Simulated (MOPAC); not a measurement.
# PM6-DH+ run of C3H3NO (SMILES C=C(O)C#N)

Aim: the vertical ionisation energy of C3H3NO at PM6-DH+, from 2 runs. 

Program for the calculation: MOPAC 23.2.5.

6 further runs of the same task are left out: 6 set aside as unsound or not needed.

## Step 1: The molecule

C3H3NO has 8 atoms, charge 0, and is taken as a singlet. SMILES: `C=C(O)C#N`. The shape was relaxed beforehand at PM6-DH+. This is one conformer, not always the lowest.

Bond lengths: C1–C2 1.335 Å, C2–O3 1.379 Å, C2–C4 1.444 Å, C4–N5 1.155 Å, C1–H6 1.080 Å, C1–H7 1.084 Å, O3–H8 0.989 Å. Angles: C1–C2–O3 118.3°, C1–C2–C4 125.0°, O3–C2–C4 116.6°, C2–C4–N5 179.7°, C2–C1–H6 123.5°, C2–C1–H7 122.2°, C2–O3–H8 112.8°, H6–C1–H7 114.3°.

## Step 2: Vibrational wavenumbers at PM6-DH+

Contents of mol.mop:

```
PM6-DH+ FORCE SINGLET THERMO(298,398,100) THREADS=1 AUX(PRECISION=6)

C=C(O)C#N
C      0.436782 +1     0.307436 +1     1.155480 +1
C     -0.003380 +1    -0.157276 +1    -0.016339 +1
O     -0.153015 +1    -1.519943 +1    -0.165381 +1
C     -0.341215 +1     0.659915 +1    -1.157887 +1
N     -0.609947 +1     1.318438 +1    -2.067296 +1
H      0.584155 +1     1.356640 +1     1.363723 +1
H      0.677217 +1    -0.348937 +1     1.983397 +1
H     -0.481403 +1    -1.773182 +1    -1.063240 +1
```

Launch:

```bash
$ mopac mol.mop
```

mol.out:

```text
MOPAC v23.2.5
PM6-DH+ CALCULATION RESULTS
[...]
           Empirical Formula: C3 H3 N O  =     8 atoms
      MOLECULAR POINT GROUP   :   Cs
[...]
 DIPOLE           X         Y         Z       TOTAL
 POINT-CHG.    -0.704     0.616    -0.003     0.935
 HYBRID         0.268     0.516    -0.000     0.582
 SUM           -0.435     1.133    -0.003     1.213
          GRADIENT NORM =   0.01903
[...]
          ZERO POINT ENERGY      31.420 KCAL/MOL
[...]
 FREQUENCY           215.92         C 1 -- C 2         +21.9% (225.6%)      0.0%
[...]
 FREQUENCY           226.16         O 3 -- H 8         +59.1% (102.9%)      0.0%
[...]
 FREQUENCY          2371.78         C 4 -- N 5         +70.4% ( 99.0%)    100.0%
[...]
 FREQUENCY          2534.05         O 3 -- H 8         +98.9% ( 99.5%)     98.0%
[...]
 FREQUENCY          2727.44         C 1 -- H 7         +54.1% ( 75.7%)     98.8%
[...]
 FREQUENCY          2784.01         C 1 -- H 6         +54.4% ( 73.0%)     95.9%
[...]
   TEMP. (K)   PARTITION FUNCTION   H.O.F.    ENTHALPY  HEAT CAPACITY ENTROPY
                                   KCAL/MOL   CAL/MOLE    CAL/K/MOL  CAL/K/MOL
 298.00  VIB.     0.4163D+01                  1481.7540    11.4090     7.8065
         ROT.     0.7542D+05                   888.2803     2.9808    25.2988
         INT.     0.3140D+06                  2370.0343    14.3898    33.1053
         TRA.     0.5549D+27                  1480.4672     4.9680    38.6124
         TOT.                        4.900    3850.5015    19.3578    71.7177
 298.00  VIB.     0.4163D+01                  1481.7540    11.4090     7.8065
         ROT.     0.7542D+05                   888.2803     2.9808    25.2988
[...]
           FORCE CONSTANT IN CARTESIAN COORDINATES (Millidynes/A)
    ATOM   CHEMICAL       X               Y               Z
   NUMBER   SYMBOL  FORCE CONSTANT  FORCE CONSTANT  FORCE CONSTANT
      1       C       13.152379        6.681192        1.844726
      2       C       14.568554        8.784089        1.987081
      3       O        5.583026        5.466166        0.203415
      4       C        9.520613       17.753046        1.467735
      5       N        6.799590       13.806646        0.351135
      6       H        1.894255        3.014922        0.323419
      7       H        1.821956        3.067972        0.336952
      8       H        3.624065        0.868556        0.037765
[...]
 * JOB ENDED NORMALLY *
[...]
```

Run time: 0.18 s. Hardware: 1 thread of Intel Xeon Platinum 8259CL at 2.50GHz (Skylake/Cascade Lake), shared host.

## Step 3: The doublet cation: a single-point energy at PM6-DH+

Contents of input.mop:

```
PM6-DH+ UHF 1SCF DISP CHARGE=1 DOUBLET AUX(PRECISION=9) THREADS=1


C      0.436782 1     0.307436 1     1.155480 1
C     -0.003380 1    -0.157276 1    -0.016339 1
O     -0.153015 1    -1.519943 1    -0.165381 1
C     -0.341215 1     0.659915 1    -1.157887 1
N     -0.609947 1     1.318438 1    -2.067296 1
H      0.584155 1     1.356640 1     1.363723 1
H      0.677217 1    -0.348937 1     1.983397 1
H     -0.481403 1    -1.773182 1    -1.063240 1
```

Launch:

```bash
$ mopac input.mop
```

input.out:

```text
MOPAC v23.2.5
PM6-DH+ CALCULATION RESULTS
[...]
           Empirical Formula: C3 H3 N O  =     8 atoms
      MOLECULAR POINT GROUP   :   Cs
[...]
     SCF FIELD WAS ACHIEVED
[...]
                              SUM =        231.55276 KCAL/MOL = FINAL HEAT OF FORMATION
          TOTAL ENERGY            =       -867.85696 EV
          ELECTRONIC ENERGY       =      -2606.20140 EV
          CORE-CORE REPULSION     =       1738.34444 EV
          COSMO AREA              =        107.91 SQUARE ANGSTROMS
          COSMO VOLUME            =         90.51 CUBIC ANGSTROMS
          IONIZATION POTENTIAL    =         17.772961 EV
          ALPHA SOMO LUMO (EV)    =        -17.773 -7.348
          BETA  SOMO LUMO (EV)    =        -18.154 -9.385
          NO. OF ALPHA ELECTRONS  =         13
          NO. OF BETA  ELECTRONS  =         12
          MOLECULAR WEIGHT        =         69.0628         POINT GROUP:  Cs
[...]
                             CARTESIAN COORDINATES
   1    C        0.436782000     0.307436000     1.155480000
   2    C       -0.003380000    -0.157276000    -0.016339000
   3    O       -0.153015000    -1.519943000    -0.165381000
   4    C       -0.341215000     0.659915000    -1.157887000
   5    N       -0.609947000     1.318438000    -2.067296000
   6    H        0.584155000     1.356640000     1.363723000
   7    H        0.677217000    -0.348937000     1.983397000
   8    H       -0.481403000    -1.773182000    -1.063240000
           Empirical Formula: C3 H3 N O  =     8 atoms
      MOLECULAR POINT GROUP   :   Cs
[...]
              NET ATOMIC CHARGES AND DIPOLE CONTRIBUTIONS
  ATOM NO.   TYPE          CHARGE      No. of ELECS.   s-Pop       p-Pop
    1          C          -0.090387        4.0904     1.16516     2.92523
    2          C           0.405305        3.5947     1.09365     2.50104
    3          O          -0.120734        6.1207     1.83319     4.28755
    4          C          -0.180644        4.1806     1.12525     3.05539
    5          N           0.155382        4.8446     1.79680     3.04782
    6          H           0.238619        0.7614     0.76138
    7          H           0.233297        0.7667     0.76670
    8          H           0.359162        0.6408     0.64084
 DIPOLE           X         Y         Z       TOTAL
 POINT-CHG.     0.964    -1.258     3.029     3.419
 HYBRID        -0.007    -0.711     0.124     0.722
 SUM            0.957    -1.969     3.153     3.838
[...]
                    (S**2)  =    0.778548
[...]
 * JOB ENDED NORMALLY *
[...]
```

Run time: 0.04 s. Hardware: 1 thread of Intel Xeon Platinum 8259CL at 2.50GHz (Skylake/Cascade Lake), shared host.

## Step 4: What came out

At PM6-DH+:

| quantity | value |
| --- | --- |
| run 2, PM6-DH+: heat of formation | 4.9 kcal/mol |
| run 2, PM6-DH+: lowest harmonic wavenumber | 216 cm⁻¹ |
| run 2, PM6-DH+: highest harmonic wavenumber | 2784 cm⁻¹ |
| run 2, PM6-DH+: zero-point energy | 131.5 kJ/mol |
| doublet cation: total energy | -31.89316 Eh |
| doublet cation: HOMO energy (over α and β) | -17.77 eV |
| doublet cation: LUMO energy (over α and β) | -9.38 eV |
| doublet cation: dispersion energy | -1.80 kJ/mol |
| doublet cation: heat of formation | 231.6 kcal/mol |
| doublet cation: ⟨S²⟩ | 0.779 |
| vertical ionisation energy (to the doublet cation) | 9.829 eV |

**Reading.** The vertical ionisation energy comes to 9.83 eV (948 kJ/mol). All 18 modes (run 2, PM6-DH+) are real, so the shape is a minimum at this level.
